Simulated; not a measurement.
## Nudged elastic band run: BClFH₃

Input:

```yaml
crystal:
  periodic: [false, false, false]
  atoms:
    - { symbol: B, position_ang: [-0.00798, 0.312172, -0.063326] }
    - { symbol: F, position_ang: [-0.010558, 0.557531, 1.248013] }
    - { symbol: H, position_ang: [1.053329, 0.26871, -0.6169] }
    - { symbol: H, position_ang: [-1.068701, 0.202332, -0.608807] }
    - { symbol: Cl, position_ang: [0.093238, -2.615337, 0.912302] }
    - { symbol: H, position_ang: [0.077973, -1.840107, 1.94032] }
basis:
  gaussian: { orbitals: "6-31G*" }
hamiltonian:
  xc: r2scan
neb:
  order_check: false
  images: 3
  f_tol: 0.05
  max_iterations: 60
  climbing: false
  final_atoms:
    - { symbol: B, position_ang: [0.01567674, -0.40823824, -0.1741478] }
    - { symbol: F, position_ang: [0.00918465, 0.10988773, 1.7195447] }
    - { symbol: H, position_ang: [1.04930033, 0.10513872, -0.46454375] }
    - { symbol: H, position_ang: [-1.05206408, 0.03715934, -0.45315812] }
    - { symbol: Cl, position_ang: [0.07503377, -2.19361645, 0.10233141] }
    - { symbol: H, position_ang: [0.04016959, -0.7650301, 2.08157556] }
  initial_path:
    images:
      - { positions_ang: [[-0.00798, 0.312172, -0.063326], [-0.010558, 0.557531, 1.248013], [1.053329, 0.26871, -0.6169], [-1.068701, 0.202332, -0.608807], [0.093238, -2.615337, 0.912302], [0.077973, -1.840107, 1.94032]] }
      - { positions_ang: [[-0.00488193, 0.16087442, -0.02620044], [-0.00524948, 0.26618585, 1.46428791], [1.04069242, 0.14660056, -0.6009652], [-1.05081888, 0.11087333, -0.59583408], [0.09375172, -2.33352772, 0.78074224], [0.06380715, -1.46570544, 1.78957157]] }
      - { positions_ang: [[-0.00178386, 0.00957684, 0.01092513], [5.904e-05, -0.0251593, 1.68056281], [1.02805584, 0.02449111, -0.58503041], [-1.03293676, 0.01941467, -0.58286116], [0.09426544, -2.05171844, 0.64918249], [0.0496413, -1.09130388, 1.63882314]] }
      - { positions_ang: [[0.00694644, -0.1993307, -0.08161134], [0.00462184, 0.04236422, 1.70005375], [1.03867809, 0.06481492, -0.52478708], [-1.04250042, 0.028287, -0.51800964], [0.0846496, -2.12266744, 0.37575695], [0.04490545, -0.92816699, 1.86019935]] }
      - { positions_ang: [[0.01567674, -0.40823824, -0.1741478], [0.00918465, 0.10988773, 1.7195447], [1.04930033, 0.10513872, -0.46454375], [-1.05206408, 0.03715934, -0.45315812], [0.07503377, -2.19361645, 0.10233141], [0.04016959, -0.7650301, 2.08157556]] }
```

Command:

```bash
$ dft run input.yaml --threads 1 --pin off --max-ram 2048MiB --backend cpu --events-out ev --progress --plain --runs-dir out
```

Output, in part (warnings, iteration lines, the closing report on the highest movable image, with atoms numbered from 0):

```
NEB end point (image 0): max|allowed force component| = 4.884e-3 eV/Å (the criterion of neb.relax_end_points is 1.000e-2)
NEB end point (image 4): max|allowed force component| = 2.103e-2 eV/Å (the criterion of neb.relax_end_points is 1.000e-2)
NEB iter   1: max|band force component| = 5.797e0 eV/Å  barrier→ = 2.0098 eV  barrier← = 1.5322 eV  Δτ_max = 0.2000 Å  (123 SCF iters)
NEB iter   2: max|band force component| = 3.232e0 eV/Å  barrier→ = 1.1014 eV  barrier← = 0.6238 eV  Δτ_max = 0.1802 Å  (94 SCF iters)
NEB iter   3: max|band force component| = 1.297e0 eV/Å  barrier→ = 1.0245 eV  barrier← = 0.5469 eV  Δτ_max = 0.0867 Å  (87 SCF iters)
NEB iter   4: max|band force component| = 9.614e-1 eV/Å  barrier→ = 0.7745 eV  barrier← = 0.2969 eV  Δτ_max = 0.1192 Å  (81 SCF iters)
NEB iter   5: max|band force component| = 8.747e-1 eV/Å  barrier→ = 0.6663 eV  barrier← = 0.1887 eV  Δτ_max = 0.0361 Å  (81 SCF iters)
NEB iter   6: max|band force component| = 3.920e-1 eV/Å  barrier→ = 0.6633 eV  barrier← = 0.1857 eV  Δτ_max = 0.0325 Å  (81 SCF iters)
NEB iter   7: max|band force component| = 8.343e-2 eV/Å  barrier→ = 0.6602 eV  barrier← = 0.1826 eV  Δτ_max = 0.0111 Å  (83 SCF iters)
NEB iter   8: max|band force component| = 3.673e-2 eV/Å  barrier→ = 0.6587 eV  barrier← = 0.1811 eV  Δτ_max = 0.0000 Å  (153 SCF iters)
Total energy: -15961.65638064 eV, -586.5800527892 hartree
Atom 0 at     0.012799    -0.283426    -0.028396 Å, force     0.008713    -0.305958    -0.169828 eV/Å
Atom 1 at     0.008375     0.088567     1.603576 Å, force     0.006062    -0.151080     0.187523 eV/Å
Atom 2 at     1.051062     0.112907    -0.450196 Å, force     0.006663     0.004644     0.000113 eV/Å
Atom 3 at    -1.051284     0.047895    -0.442358 Å, force    -0.004052     0.000723     0.004754 eV/Å
Atom 4 at     0.073693    -2.156530     0.398281 Å, force    -0.003507     0.026046    -0.344992 eV/Å
Atom 5 at     0.042656    -0.924112     1.730694 Å, force    -0.013880     0.425624     0.322429 eV/Å
Dipole moment:    -0.001509     0.099703     0.278983 e Å
```

The forces met the threshold. No image climbed, so the highest image needn't sit at the top of the path. So few images can step over the top or miss a turn of the path. The orbitals stay closed-shell, which can raise the energy where a bond breaks towards radicals; this wasn't checked here.

Final band (atoms are numbered from 1 in the order of the input):

```tsv
image	path coordinate (Å)	energy (kcal/mol)	B1–F2 (Å)	Cl5–H6 (Å)	B1–Cl5 (Å)
0	0.00	0.0	1.33	1.29	3.09
1	0.54	1.6	1.35	1.29	2.71
2	1.07	12.9	1.43	1.37	2.22
3	1.61	15.2	1.67	1.82	1.92
4	2.15	11.0	1.96	2.44	1.81
```

The run took 50 s on 1 thread of Arm Neoverse V2 (shared host), peak memory 0.1 GiB.
